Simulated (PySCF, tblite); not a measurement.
# AlH3− (doublet): changes of charge, part 2 of 3

tblite 0.8.0 and PySCF 2.14.0. Atoms count from 0. Earlier steps stand in the parts before.

### Step 15. Changes of charge: B3LYP-D3(BJ)/ma-def2-TZVP

This step combines the energies above: geometries from PBE0-D3(BJ)/ma-def2-SVP, zero-point and thermal terms from PBE0-D3(BJ)/ma-def2-SVP.

Job settings and geometry (Å):

```
{"job": {"kind": "rx", "dirs": [1], "geom": {"xc": "PBE0", "basis": "ma-def2-SVP", "d3": "d3bj", "grid": 1}, "hess": 1, "level": {"xc": "B3LYP", "basis": "ma-def2-TZVP", "d3": "d3bj"}}, "charge": -1, "multiplicity": 2}
Al     0.052633    -0.004592     0.314013
H     -0.957413    -1.249802    -0.013939
H     -0.614367     1.455576    -0.004205
H      1.539835    -0.191752    -0.342122
```

Output (the driver's rows laid out field by field):

```text
ionisation and electron attachment, B3LYP-D3(BJ)/ma-def2-TZVP // PBE0-D3(BJ)/ma-def2-SVP

row 1
  change                  oxidation
  charge                  0
  multiplicity            1
  vertical_ev             0.894
  vertical_s2             0.0
  formula                 AlH3
  smiles                  [AlH3]
  kept                    yes
  pieces                  1
  point_group             D3h
  adiabatic_electronic_ev 0.379
  adiabatic_ev            0.4346
  free_energy_ev          0.4742
  s2                      0.0
  bonds_moved             0 1 1.637 1.59; 0 2 1.637 1.59; 0 3 1.636 1.59
  charge_moved            0 Al 0.913
  vertical_back_ev        0.2898
  relaxation_parent_ev    0.0892
  relaxation_ion_ev       0.515
  reorganisation_ev       0.6042

row 2
  change                  oxidation
  charge                  0
  multiplicity            3
  vertical_ev             4.8151
  vertical_s2             2.014
  not_relaxed             yes
```

Run time: 17 s. Hardware: 1 thread of Arm Neoverse V1, shared host.

Energy taken up on oxidation, or given off on reduction (eV; adiabatic with zero-point energy):

```tsv
change	product	vertical	adiabatic	free energy	reorganisation	⟨S²⟩
oxidation (multiplicity 1)	[AlH3]	0.89	0.43	0.47	0.60	0.00
oxidation (multiplicity 3)	–	4.82	–	–	–	–
```

On oxidation to multiplicity 1 charge changes most on Al0 (+0.91 e); the bond Al0–H1 goes from 1.637 to 1.590 Å.

### Step 16. Single point (AlH3− (doublet)): wavefunction

Geometry: PBE0-D3(BJ)/ma-def2-SVP.

Job settings and geometry (Å):

```
{"job": {"kind": "sp", "xc": "CCSD(T)", "basis": "aug-cc-pVTZ", "grid": 2}, "charge": -1, "multiplicity": 2}
Al     0.052633    -0.004592     0.314013
H     -0.957413    -1.249802    -0.013939
H     -0.614367     1.455576    -0.004205
H      1.539835    -0.191752    -0.342122
```

With the program's defaults for keys left out, this is: wavefunction single point, frozen core, gas phase.

The log of the run:

```text
final grid: 28008 points
cycle   1  E = -243.6174999928  dE = -4.183e-01  |g| = 1.202e-01  |ddm| = 2.167e+00
cycle   2  E = -243.6379145556  dE = -2.041e-02  |g| = 3.700e-02  |ddm| = 3.713e-01
cycle   3  E = -243.6408971995  dE = -2.983e-03  |g| = 9.844e-03  |ddm| = 2.164e-01
cycle   4  E = -243.6412746721  dE = -3.775e-04  |g| = 4.278e-03  |ddm| = 1.003e-01
cycle   5  E = -243.6413652848  dE = -9.061e-05  |g| = 1.722e-03  |ddm| = 5.747e-02
cycle   6  E = -243.6413807525  dE = -1.547e-05  |g| = 6.197e-04  |ddm| = 3.307e-02
cycle   7  E = -243.6413825691  dE = -1.817e-06  |g| = 2.267e-04  |ddm| = 1.964e-02
cycle   8  E = -243.6413828753  dE = -3.062e-07  |g| = 8.133e-05  |ddm| = 6.955e-03
cycle   9  E = -243.6413829340  dE = -5.864e-08  |g| = 2.662e-05  |ddm| = 2.613e-03
cycle  10  E = -243.6413829401  dE = -6.149e-09  |g| = 1.292e-05  |ddm| = 1.350e-03
converged SCF energy = -243.6413829401
E(HF, exact integrals) = -243.6413596860
E(MP2) = -243.7483944379
E(CCSD) = -243.7737980356
E(CCSD(T)) = -243.7768899299
T1 diagnostic = 0.0284
```

Wall time 88 s (1 thread of Arm Neoverse V1, shared host); peak memory 8 GiB.

### Step 17. Single point (AlH₃): wavefunction

Geometry: PBE0-D3(BJ)/ma-def2-SVP, that of another charge or spin state.

Job settings and geometry (Å):

```
{"job": {"kind": "sp", "xc": "CCSD(T)", "basis": "aug-cc-pVTZ", "grid": 2}, "charge": 0, "multiplicity": 1}
Al     0.052633    -0.004592     0.314013
H     -0.957413    -1.249802    -0.013939
H     -0.614367     1.455576    -0.004205
H      1.539835    -0.191752    -0.342122
```

Level: wavefunction single point, frozen core, gas phase.

The log of the run:

```text
final grid: 28008 points
cycle   1  E = -243.6056989451  dE = -4.065e-01  |g| = 1.777e-01  |ddm| = 2.857e+00
cycle   2  E = -243.6217724886  dE = -1.607e-02  |g| = 4.328e-02  |ddm| = 6.374e-01
cycle   3  E = -243.6229078814  dE = -1.135e-03  |g| = 1.122e-02  |ddm| = 1.472e-01
cycle   4  E = -243.6229746319  dE = -6.675e-05  |g| = 1.682e-03  |ddm| = 3.714e-02
cycle   5  E = -243.6229772745  dE = -2.643e-06  |g| = 3.237e-04  |ddm| = 7.628e-03
cycle   6  E = -243.6229773837  dE = -1.091e-07  |g| = 4.375e-05  |ddm| = 1.862e-03
cycle   7  E = -243.6229773855  dE = -1.871e-09  |g| = 2.937e-06  |ddm| = 2.048e-04
converged SCF energy = -243.6229773855
E(HF, exact integrals) = -243.6229621834
E(MP2) = -243.7202312750
E(CCSD) = -243.7443660491
E(CCSD(T)) = -243.7462669409
T1 diagnostic = 0.0105
```

Run time: 16 s. Hardware: 1 thread of Arm Neoverse V1, shared host; peak memory 1.1 GiB.

### Step 18. Single point (AlH3− (doublet)): wavefunction

Geometry: PBE0-D3(BJ)/ma-def2-SVP, that of another charge or spin state.

Job settings and geometry (Å):

```
{"job": {"kind": "sp", "xc": "CCSD(T)", "basis": "aug-cc-pVTZ", "grid": 2}, "charge": -1, "multiplicity": 2}
Al     0.010115     0.004634    -0.022971
H     -0.948515    -1.259702     0.082243
H     -0.591662     1.471270     0.101120
H      1.570596    -0.197551    -0.252309
```

Level: wavefunction single point, frozen core, gas phase.

The log of the run:

```text
final grid: 28008 points
cycle   1  E = -243.6163019533  dE = -3.788e-01  |g| = 1.105e-01  |ddm| = 2.051e+00
cycle   2  E = -243.6320582673  dE = -1.576e-02  |g| = 3.191e-02  |ddm| = 3.318e-01
cycle   3  E = -243.6338633052  dE = -1.805e-03  |g| = 7.132e-03  |ddm| = 1.452e-01
cycle   4  E = -243.6340852057  dE = -2.219e-04  |g| = 3.984e-03  |ddm| = 4.744e-02
cycle   5  E = -243.6341901925  dE = -1.050e-04  |g| = 2.107e-03  |ddm| = 3.832e-02
cycle   6  E = -243.6342363092  dE = -4.612e-05  |g| = 1.174e-03  |ddm| = 3.055e-02
cycle   7  E = -243.6342507385  dE = -1.443e-05  |g| = 7.215e-04  |ddm| = 1.687e-02
cycle   8  E = -243.6342576896  dE = -6.951e-06  |g| = 1.705e-04  |ddm| = 1.834e-02
cycle   9  E = -243.6342579486  dE = -2.589e-07  |g| = 2.356e-05  |ddm| = 3.707e-03
cycle  10  E = -243.6342579509  dE = -2.328e-09  |g| = 8.299e-06  |ddm| = 3.063e-04
converged SCF energy = -243.6342579509
E(HF, exact integrals) = -243.6342359555
E(MP2) = -243.7429303806
E(CCSD) = -243.7685944020
E(CCSD(T)) = -243.7719280010
T1 diagnostic = 0.0573
```

It took 81 s on 1 thread of Arm Neoverse V1, shared host; peak memory 8 GiB.

### Step 19. Single point (AlH3, [AlH3]): wavefunction

Geometry: PBE0-D3(BJ)/ma-def2-SVP.

Job settings and geometry (Å):

```
{"job": {"kind": "sp", "xc": "CCSD(T)", "basis": "aug-cc-pVTZ", "grid": 2}, "charge": 0, "multiplicity": 1}
Al     0.010115     0.004634    -0.022971
H     -0.948515    -1.259702     0.082243
H     -0.591662     1.471270     0.101120
H      1.570596    -0.197551    -0.252309
```

Level: wavefunction single point, frozen core, gas phase.

The log of the run:

```text
final grid: 28008 points
cycle   1  E = -243.6286908619  dE = -3.911e-01  |g| = 1.676e-01  |ddm| = 2.853e+00
cycle   2  E = -243.6432776683  dE = -1.459e-02  |g| = 4.299e-02  |ddm| = 6.014e-01
cycle   3  E = -243.6443721925  dE = -1.095e-03  |g| = 9.837e-03  |ddm| = 1.663e-01
cycle   4  E = -243.6444091230  dE = -3.693e-05  |g| = 1.016e-03  |ddm| = 3.036e-02
cycle   5  E = -243.6444098847  dE = -7.617e-07  |g| = 8.564e-05  |ddm| = 5.261e-03
cycle   6  E = -243.6444098887  dE = -3.989e-09  |g| = 6.209e-06  |ddm| = 7.766e-04
converged SCF energy = -243.6444098887
E(HF, exact integrals) = -243.6444050550
E(MP2) = -243.7402430486
E(CCSD) = -243.7634478470
E(CCSD(T)) = -243.7651206952
T1 diagnostic = 0.0083
```

It took 16 s on 1 thread of Arm Neoverse V1, shared host; peak memory 1.1 GiB.

### Step 20. Single point (AlH₃ (triplet)): wavefunction

Geometry: PBE0-D3(BJ)/ma-def2-SVP, that of another charge or spin state.

Job settings and geometry (Å):

```
{"job": {"kind": "sp", "xc": "CCSD(T)", "basis": "aug-cc-pVTZ", "grid": 2}, "charge": 0, "multiplicity": 3}
Al     0.052633    -0.004592     0.314013
H     -0.957413    -1.249802    -0.013939
H     -0.614367     1.455576    -0.004205
H      1.539835    -0.191752    -0.342122
```

Level: wavefunction single point, frozen core, gas phase.

The log of the run:

```text
final grid: 28008 points
cycle   1  E = -243.4338655696  dE = -2.347e-01  |g| = 1.613e-01  |ddm| = 2.239e+00
cycle   2  E = -243.4740751998  dE = -4.021e-02  |g| = 6.033e-02  |ddm| = 7.833e-01
cycle   3  E = -243.4814195254  dE = -7.344e-03  |g| = 2.747e-02  |ddm| = 3.951e-01
cycle   4  E = -243.4833968521  dE = -1.977e-03  |g| = 1.114e-02  |ddm| = 2.483e-01
cycle   5  E = -243.4838033847  dE = -4.065e-04  |g| = 4.670e-03  |ddm| = 9.638e-02
cycle   6  E = -243.4839090582  dE = -1.057e-04  |g| = 2.674e-03  |ddm| = 3.446e-02
cycle   7  E = -243.4839541635  dE = -4.511e-05  |g| = 2.610e-03  |ddm| = 1.882e-02
cycle   8  E = -243.4839594095  dE = -5.246e-06  |g| = 2.630e-03  |ddm| = 1.999e-03
cycle   9  E = -243.4837517832  dE =  2.076e-04  |g| = 1.418e-03  |ddm| = 1.103e-01
cycle  10  E = -243.4837132449  dE =  3.854e-05  |g| = 7.456e-04  |ddm| = 5.837e-02
cycle  11  E = -243.4837130965  dE =  1.484e-07  |g| = 2.779e-04  |ddm| = 1.521e-02
cycle  12  E = -243.4837131721  dE = -7.564e-08  |g| = 1.235e-04  |ddm| = 5.977e-03
cycle  13  E = -243.4837132236  dE = -5.148e-08  |g| = 4.196e-05  |ddm| = 1.177e-03
cycle  14  E = -243.4837132284  dE = -4.762e-09  |g| = 1.586e-05  |ddm| = 6.713e-04
converged SCF energy = -243.4837132284
E(HF, exact integrals) = -243.4837183407
E(MP2) = -243.5651051030
E(CCSD) = -243.5931067601
E(CCSD(T)) = -243.5965318231
T1 diagnostic = 0.0507
```

Wall time 82 s (1 thread of Arm Neoverse V1, shared host); peak memory 8 GiB.

### Step 21. Changes of charge: CCSD(T)/aug-cc-pVTZ

This step combines the energies above: geometries from PBE0-D3(BJ)/ma-def2-SVP, zero-point and thermal terms from PBE0-D3(BJ)/ma-def2-SVP.

Job settings and geometry (Å):

```
{"job": {"kind": "rx", "dirs": [1], "geom": {"xc": "PBE0", "basis": "ma-def2-SVP", "d3": "d3bj", "grid": 1}, "hess": 1, "level": {"xc": "CCSD(T)", "basis": "aug-cc-pVTZ"}}, "charge": -1, "multiplicity": 2}
Al     0.052633    -0.004592     0.314013
H     -0.957413    -1.249802    -0.013939
H     -0.614367     1.455576    -0.004205
H      1.539835    -0.191752    -0.342122
```

Output (the driver's rows laid out field by field):

```text
ionisation and electron attachment, CCSD(T)/aug-cc-pVTZ // PBE0-D3(BJ)/ma-def2-SVP

row 1
  change                  oxidation
  charge                  0
  multiplicity            1
  vertical_ev             0.8333
  vertical_s2             0.0
  formula                 AlH3
  smiles                  [AlH3]
  kept                    yes
  pieces                  1
  point_group             D3h
  adiabatic_electronic_ev 0.3203
  adiabatic_ev            0.3758
  free_energy_ev          0.4154
  s2                      0.0
  bonds_moved             0 1 1.637 1.59; 0 2 1.637 1.59; 0 3 1.636 1.59
  charge_moved            0 Al 0.881
  vertical_back_ev        0.1852
  relaxation_parent_ev    0.135
  relaxation_ion_ev       0.513
  reorganisation_ev       0.648

row 2
  change                  oxidation
  charge                  0
  multiplicity            3
  vertical_ev             4.9078
  vertical_s2             2.073
```

Run time: 4.7 min. Hardware: 1 thread of Arm Neoverse V1, shared host; peak memory 8 GiB.

Energy taken up on oxidation, or given off on reduction (eV; adiabatic with zero-point energy):

```tsv
change	product	vertical	adiabatic	free energy	reorganisation	⟨S²⟩
oxidation (multiplicity 1)	[AlH3]	0.83	0.38	0.42	0.65	0.00
oxidation (multiplicity 3)	–	4.91	–	–	–	–
```

On oxidation to multiplicity 1 charge changes most on Al0 (+0.88 e); the bond Al0–H1 goes from 1.637 to 1.590 Å.

### Step 22. Single point (AlH₃− (doublet)): wavefunction

Geometry: PBE0-D3(BJ)/ma-def2-SVP.

Job settings and geometry (Å):

```
{"job": {"kind": "sp", "xc": "MP2", "basis": "aug-cc-pVTZ", "grid": 2}, "charge": -1, "multiplicity": 2}
Al     0.052633    -0.004592     0.314013
H     -0.957413    -1.249802    -0.013939
H     -0.614367     1.455576    -0.004205
H      1.539835    -0.191752    -0.342122
```

With the program's defaults for keys left out, this is: wavefunction single point, frozen core, gas phase.

The log of the run:

```text
final grid: 28008 points
cycle   1  E = -243.6174999928  dE = -4.183e-01  |g| = 1.202e-01  |ddm| = 2.167e+00
cycle   2  E = -243.6379145556  dE = -2.041e-02  |g| = 3.700e-02  |ddm| = 3.713e-01
cycle   3  E = -243.6408971995  dE = -2.983e-03  |g| = 9.844e-03  |ddm| = 2.164e-01
cycle   4  E = -243.6412746721  dE = -3.775e-04  |g| = 4.278e-03  |ddm| = 1.003e-01
cycle   5  E = -243.6413652848  dE = -9.061e-05  |g| = 1.722e-03  |ddm| = 5.747e-02
cycle   6  E = -243.6413807525  dE = -1.547e-05  |g| = 6.197e-04  |ddm| = 3.307e-02
cycle   7  E = -243.6413825691  dE = -1.817e-06  |g| = 2.267e-04  |ddm| = 1.964e-02
cycle   8  E = -243.6413828753  dE = -3.062e-07  |g| = 8.133e-05  |ddm| = 6.955e-03
cycle   9  E = -243.6413829340  dE = -5.864e-08  |g| = 2.662e-05  |ddm| = 2.613e-03
cycle  10  E = -243.6413829401  dE = -6.149e-09  |g| = 1.292e-05  |ddm| = 1.350e-03
converged SCF energy = -243.6413829401
E(HF, exact integrals) = -243.6413596860
E(MP2) = -243.7483944187
```

It took 4.1 s on 1 thread of Arm Neoverse V1, shared host.

### Step 23. Single point (AlH3): wavefunction

Geometry: PBE0-D3(BJ)/ma-def2-SVP, that of another charge or spin state.

Job settings and geometry (Å):

```
{"job": {"kind": "sp", "xc": "MP2", "basis": "aug-cc-pVTZ", "grid": 2}, "charge": 0, "multiplicity": 1}
Al     0.052633    -0.004592     0.314013
H     -0.957413    -1.249802    -0.013939
H     -0.614367     1.455576    -0.004205
H      1.539835    -0.191752    -0.342122
```

Method: wavefunction single point, frozen core, gas phase.

The log of the run:

```text
final grid: 28008 points
cycle   1  E = -243.6056989451  dE = -4.065e-01  |g| = 1.777e-01  |ddm| = 2.857e+00
cycle   2  E = -243.6217724886  dE = -1.607e-02  |g| = 4.328e-02  |ddm| = 6.374e-01
cycle   3  E = -243.6229078814  dE = -1.135e-03  |g| = 1.122e-02  |ddm| = 1.472e-01
cycle   4  E = -243.6229746319  dE = -6.675e-05  |g| = 1.682e-03  |ddm| = 3.714e-02
cycle   5  E = -243.6229772745  dE = -2.643e-06  |g| = 3.237e-04  |ddm| = 7.628e-03
cycle   6  E = -243.6229773837  dE = -1.091e-07  |g| = 4.375e-05  |ddm| = 1.862e-03
cycle   7  E = -243.6229773855  dE = -1.871e-09  |g| = 2.937e-06  |ddm| = 2.048e-04
converged SCF energy = -243.6229773855
E(HF, exact integrals) = -243.6229621834
E(MP2) = -243.7202312764
```

Run time: 2 s. Hardware: 1 thread of Arm Neoverse V1, shared host.

### Step 24. Single point (AlH₃− (doublet)): wavefunction

Geometry: PBE0-D3(BJ)/ma-def2-SVP, that of another charge or spin state.

Job settings and geometry (Å):

```
{"job": {"kind": "sp", "xc": "MP2", "basis": "aug-cc-pVTZ", "grid": 2}, "charge": -1, "multiplicity": 2}
Al     0.010115     0.004634    -0.022971
H     -0.948515    -1.259702     0.082243
H     -0.591662     1.471270     0.101120
H      1.570596    -0.197551    -0.252309
```

Level: wavefunction single point, frozen core, gas phase.

The log of the run:

```text
final grid: 28008 points
cycle   1  E = -243.6163019533  dE = -3.788e-01  |g| = 1.105e-01  |ddm| = 2.051e+00
cycle   2  E = -243.6320582673  dE = -1.576e-02  |g| = 3.191e-02  |ddm| = 3.318e-01
cycle   3  E = -243.6338633052  dE = -1.805e-03  |g| = 7.132e-03  |ddm| = 1.452e-01
cycle   4  E = -243.6340852057  dE = -2.219e-04  |g| = 3.984e-03  |ddm| = 4.744e-02
cycle   5  E = -243.6341901925  dE = -1.050e-04  |g| = 2.107e-03  |ddm| = 3.832e-02
cycle   6  E = -243.6342363092  dE = -4.612e-05  |g| = 1.174e-03  |ddm| = 3.055e-02
cycle   7  E = -243.6342507385  dE = -1.443e-05  |g| = 7.215e-04  |ddm| = 1.687e-02
cycle   8  E = -243.6342576896  dE = -6.951e-06  |g| = 1.705e-04  |ddm| = 1.834e-02
cycle   9  E = -243.6342579486  dE = -2.589e-07  |g| = 2.356e-05  |ddm| = 3.707e-03
cycle  10  E = -243.6342579509  dE = -2.328e-09  |g| = 8.299e-06  |ddm| = 3.063e-04
converged SCF energy = -243.6342579509
E(HF, exact integrals) = -243.6342359555
E(MP2) = -243.7429303581
```

Run time: 4.3 s. Hardware: 1 thread of Arm Neoverse V1, shared host.

### Step 25. Single point (AlH₃, [AlH3]): wavefunction

Geometry: PBE0-D3(BJ)/ma-def2-SVP.

Job settings and geometry (Å):

```
{"job": {"kind": "sp", "xc": "MP2", "basis": "aug-cc-pVTZ", "grid": 2}, "charge": 0, "multiplicity": 1}
Al     0.010115     0.004634    -0.022971
H     -0.948515    -1.259702     0.082243
H     -0.591662     1.471270     0.101120
H      1.570596    -0.197551    -0.252309
```

Level: wavefunction single point, frozen core, gas phase.

The log of the run:

```text
final grid: 28008 points
cycle   1  E = -243.6286908619  dE = -3.911e-01  |g| = 1.676e-01  |ddm| = 2.853e+00
cycle   2  E = -243.6432776683  dE = -1.459e-02  |g| = 4.299e-02  |ddm| = 6.014e-01
cycle   3  E = -243.6443721925  dE = -1.095e-03  |g| = 9.837e-03  |ddm| = 1.663e-01
cycle   4  E = -243.6444091230  dE = -3.693e-05  |g| = 1.016e-03  |ddm| = 3.036e-02
cycle   5  E = -243.6444098847  dE = -7.617e-07  |g| = 8.564e-05  |ddm| = 5.261e-03
cycle   6  E = -243.6444098887  dE = -3.989e-09  |g| = 6.209e-06  |ddm| = 7.766e-04
converged SCF energy = -243.6444098887
E(HF, exact integrals) = -243.6444050550
E(MP2) = -243.7402430495
```

It took 1.9 s on 1 thread of Arm Neoverse V1, shared host.

### Step 26. Single point (AlH₃ (triplet)): wavefunction

Geometry: PBE0-D3(BJ)/ma-def2-SVP, that of another charge or spin state.

Job settings and geometry (Å):

```
{"job": {"kind": "sp", "xc": "MP2", "basis": "aug-cc-pVTZ", "grid": 2}, "charge": 0, "multiplicity": 3}
Al     0.052633    -0.004592     0.314013
H     -0.957413    -1.249802    -0.013939
H     -0.614367     1.455576    -0.004205
H      1.539835    -0.191752    -0.342122
```

Level: wavefunction single point, frozen core, gas phase.

The log of the run:

```text
final grid: 28008 points
cycle   1  E = -243.4338655696  dE = -2.347e-01  |g| = 1.613e-01  |ddm| = 2.239e+00
cycle   2  E = -243.4740751998  dE = -4.021e-02  |g| = 6.033e-02  |ddm| = 7.833e-01
cycle   3  E = -243.4814195254  dE = -7.344e-03  |g| = 2.747e-02  |ddm| = 3.951e-01
cycle   4  E = -243.4833968521  dE = -1.977e-03  |g| = 1.114e-02  |ddm| = 2.483e-01
cycle   5  E = -243.4838033847  dE = -4.065e-04  |g| = 4.670e-03  |ddm| = 9.638e-02
cycle   6  E = -243.4839090582  dE = -1.057e-04  |g| = 2.674e-03  |ddm| = 3.446e-02
cycle   7  E = -243.4839541635  dE = -4.511e-05  |g| = 2.610e-03  |ddm| = 1.882e-02
cycle   8  E = -243.4839594095  dE = -5.246e-06  |g| = 2.630e-03  |ddm| = 1.999e-03
cycle   9  E = -243.4837517832  dE =  2.076e-04  |g| = 1.418e-03  |ddm| = 1.103e-01
cycle  10  E = -243.4837132449  dE =  3.854e-05  |g| = 7.456e-04  |ddm| = 5.837e-02
cycle  11  E = -243.4837130965  dE =  1.484e-07  |g| = 2.779e-04  |ddm| = 1.521e-02
cycle  12  E = -243.4837131721  dE = -7.564e-08  |g| = 1.235e-04  |ddm| = 5.977e-03
cycle  13  E = -243.4837132236  dE = -5.148e-08  |g| = 4.196e-05  |ddm| = 1.177e-03
cycle  14  E = -243.4837132284  dE = -4.762e-09  |g| = 1.586e-05  |ddm| = 6.713e-04
converged SCF energy = -243.4837132284
E(HF, exact integrals) = -243.4837183407
E(MP2) = -243.5651051155
```

It took 3.8 s on 1 thread of Arm Neoverse V1, shared host.

### Step 27. Changes of charge: MP2/aug-cc-pVTZ

This step combines the energies above: geometries from PBE0-D3(BJ)/ma-def2-SVP, zero-point and thermal terms from PBE0-D3(BJ)/ma-def2-SVP.

Job settings and geometry (Å):

```
{"job": {"kind": "rx", "dirs": [1], "geom": {"xc": "PBE0", "basis": "ma-def2-SVP", "d3": "d3bj", "grid": 1}, "hess": 1, "level": {"xc": "MP2", "basis": "aug-cc-pVTZ"}}, "charge": -1, "multiplicity": 2}
Al     0.052633    -0.004592     0.314013
H     -0.957413    -1.249802    -0.013939
H     -0.614367     1.455576    -0.004205
H      1.539835    -0.191752    -0.342122
```

Output (the driver's rows laid out field by field):

```text
ionisation and electron attachment, MP2/aug-cc-pVTZ // PBE0-D3(BJ)/ma-def2-SVP

row 1
  change                  oxidation
  charge                  0
  multiplicity            1
  vertical_ev             0.7664
  vertical_s2             0.0
  formula                 AlH3
  smiles                  [AlH3]
  kept                    yes
  pieces                  1
  point_group             D3h
  adiabatic_electronic_ev 0.2218
  adiabatic_ev            0.2774
  free_energy_ev          0.317
  s2                      0.0
  bonds_moved             0 1 1.637 1.59; 0 2 1.637 1.59; 0 3 1.636 1.59
  charge_moved            0 Al 0.881
  vertical_back_ev        0.0731
  relaxation_parent_ev    0.1487
  relaxation_ion_ev       0.5445
  reorganisation_ev       0.6932

row 2
  change                  oxidation
  charge                  0
  multiplicity            3
  vertical_ev             4.9876
  vertical_s2             2.073
```

Run time: 16 s. Hardware: 1 thread of Arm Neoverse V1, shared host.

Energy taken up on oxidation, or given off on reduction (eV; adiabatic with zero-point energy):

```tsv
change	product	vertical	adiabatic	free energy	reorganisation	⟨S²⟩
oxidation (multiplicity 1)	[AlH3]	0.77	0.28	0.32	0.69	0.00
oxidation (multiplicity 3)	–	4.99	–	–	–	–
```

On oxidation to multiplicity 1 charge changes most on Al0 (+0.88 e); the bond Al0–H1 goes from 1.637 to 1.590 Å.

### Step 28. Single point (AlH3− (doublet)): HF/aug-cc-pVTZ

Geometry: PBE0-D3(BJ)/ma-def2-SVP.

Job settings and geometry (Å):

```
{"job": {"kind": "sp", "xc": "HF", "basis": "aug-cc-pVTZ", "grid": 2}, "charge": -1, "multiplicity": 2}
Al     0.052633    -0.004592     0.314013
H     -0.957413    -1.249802    -0.013939
H     -0.614367     1.455576    -0.004205
H      1.539835    -0.191752    -0.342122
```

The log of the run:

```text
final grid: 28008 points
cycle   1  E = -243.6174999928  dE = -4.183e-01  |g| = 1.202e-01  |ddm| = 2.167e+00
cycle   2  E = -243.6379145556  dE = -2.041e-02  |g| = 3.700e-02  |ddm| = 3.713e-01
cycle   3  E = -243.6408971995  dE = -2.983e-03  |g| = 9.844e-03  |ddm| = 2.164e-01
cycle   4  E = -243.6412746721  dE = -3.775e-04  |g| = 4.278e-03  |ddm| = 1.003e-01
cycle   5  E = -243.6413652848  dE = -9.061e-05  |g| = 1.722e-03  |ddm| = 5.747e-02
cycle   6  E = -243.6413807525  dE = -1.547e-05  |g| = 6.197e-04  |ddm| = 3.307e-02
cycle   7  E = -243.6413825691  dE = -1.817e-06  |g| = 2.267e-04  |ddm| = 1.964e-02
cycle   8  E = -243.6413828753  dE = -3.062e-07  |g| = 8.133e-05  |ddm| = 6.955e-03
cycle   9  E = -243.6413829340  dE = -5.864e-08  |g| = 2.662e-05  |ddm| = 2.613e-03
cycle  10  E = -243.6413829401  dE = -6.149e-09  |g| = 1.292e-05  |ddm| = 1.350e-03
converged SCF energy = -243.6413829401
```

Wall time 0.57 s (1 thread of Arm Neoverse V1, shared host).

(Continued in part 3 of 3.)
